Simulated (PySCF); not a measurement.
A GIAO shielding run with PySCF (density fitting, non-relativistic, gas phase) on SMILES C=CC(C)C=C, C6H10:

```
{"job": {"kind": "nmr", "xc": "BHandHLYP", "basis": "pcSseg-1", "pop": false}, "charge": 0, "multiplicity": 1}
C      1.904939    -0.486548     1.456060
C      0.882064    -0.833924     0.673769
C      0.023225     0.089398    -0.153190
C      0.491154     1.540115    -0.154104
C     -1.403202    -0.017621     0.320847
C     -2.415857    -0.521196    -0.384736
H      2.456836    -1.237310     2.027487
H      2.237226     0.550282     1.557227
H      0.593445    -1.890856     0.618958
H      0.049951    -0.290239    -1.191736
H     -0.146744     2.148235    -0.811533
H      0.440991     1.976070     0.856512
H      1.530247     1.623709    -0.507307
H     -1.584156     0.350082     1.339667
H     -2.269706    -0.900944    -1.401632
H     -3.428356    -0.572984     0.024206
```

Hardware: 1 thread of an Arm Neoverse V1, shared host.

(1) How large is the calculation?

(2) How long does it take?

(3) And these other runs on the same molecule and hardware: GIAO shielding at B97-2/pcSseg-1; GIAO shielding at CAM-B3LYP/pcSseg-1; GIAO shielding at LC-wPBE/pcSseg-1; GIAO shielding at WP04/pcSseg-1; GIAO shielding at wB97X-D/pcSseg-1; GIAO shielding at B3LYP/pcSseg-1?

Answers

(1) 46 electrons, 152 basis functions and 782 auxiliary functions.

(2) 15 s of wall time, with 12 SCF cycles and 5 response iterations. Times on a shared host scatter by some tens of per cent.

(3) B97-2/pcSseg-1: 152 functions, 15 s; CAM-B3LYP/pcSseg-1: 152 functions, 21 s; LC-wPBE/pcSseg-1: 152 functions, 28 s; WP04/pcSseg-1: 152 functions, 16 s; wB97X-D/pcSseg-1: 152 functions, 20 s; B3LYP/pcSseg-1: 152 functions, 18 s.
